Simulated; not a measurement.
Breaking the C1–Cl2 bond in CH3Cl (SMILES CCl) (multiplicity 1 held, fragments rigid). Energies count from the point at 1.794 Å.
Geometry at that point (charge 0, multiplicity 1):
```xyz
5

C     -1.1320    -0.0580    -0.0264
Cl     0.6595     0.0338     0.0154
H     -1.4222    -0.7002    -0.8524
H     -1.4752    -0.4716     0.9171
H     -1.5225     0.9452    -0.1677
```

Active spaces are followed from a long bond inwards. Curves can end on different states.

Cores are frozen in the correlated methods.

Codes used: unnamed code (Gaussian orbitals). Values without a source in brackets are computed.

Q: Predict the energy at R = 5.742 Å from SC-NEVPT2 on CASSCF(6,4)/cc-pV(D+d)Z.

A: 89.3 kcal/mol

Q: Predict the energy at R = 5.742 Å from CASSCF(6,4)/cc-pV(D+d)Z.

A: 73.7 kcal/mol

Q: What energy at R = 5.742 Å does FIC-MRCISD+Q on CASSCF(6,4)/cc-pV(D+d)Z give?

A: 83.8 kcal/mol

Doubts at one or more of the structures used: active orbitals that take no part (CASSCF(6,4)/cc-pV(D+d)Z, SC-NEVPT2 on CASSCF(6,4)/cc-pV(D+d)Z, FIC-MRCISD+Q on CASSCF(6,4)/cc-pV(D+d)Z).

The program is a first-principles code.
